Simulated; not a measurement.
**C2H2F2: structure from calculated spectroscopic constants**

These gas-phase data were calculated for one isomer of C2H2F2 at PBE0-D4/def2-TZVP (harmonic, unscaled wavenumbers; equilibrium rotational constants with average atomic masses):

- rotational constants: 21.63, 5.877, 4.621 GHz
- all wavenumbers above 1500 cm⁻¹: 3252, 3228, 1792

Candidates:

(1) `F/C=C/F`, a singlet
(2) `C=C(F)F`, a singlet
(3) `F/C=C\F`, a singlet

Assign the data to one candidate and say why. Where the bands don't settle it, estimate the moments of inertia from typical bond lengths.

Candidate (3). The rotational constants decide: (1) would give 58.13, 4.053, 3.789 GHz; (2) would give 11.1, 10.51, 5.398 GHz.

The same quantities for all candidates:

```tsv
	rotational constants (GHz)	wavenumbers above 1500 cm⁻¹	E above the lowest, PBE0-D4/def2-TZVP (kcal/mol)
(1)	58.13, 4.053, 3.789	3236, 3230, 1778	11.3
(2)	11.1, 10.51, 5.398	3321, 3217, 1798	0.0
(3)	21.63, 5.877, 4.621	3252, 3228, 1792	10.5
```

Harmonic stretches to hydrogen usually lie a few per cent above observed fundamentals. Programs: an electronic-structure code.

Run times: 6 timed runs behind this (inputs of 6 atoms) took 6.3 to 45 s of wall time each (median 17 s), on 2 threads of Arm Neoverse V1. Launch command: `dft run input.yaml --threads 2 --pin off --max-ram 4350MiB --events-out events.jsonl --progress --plain --runs-dir runs`. The hosts were shared with other jobs. The program was a development build.
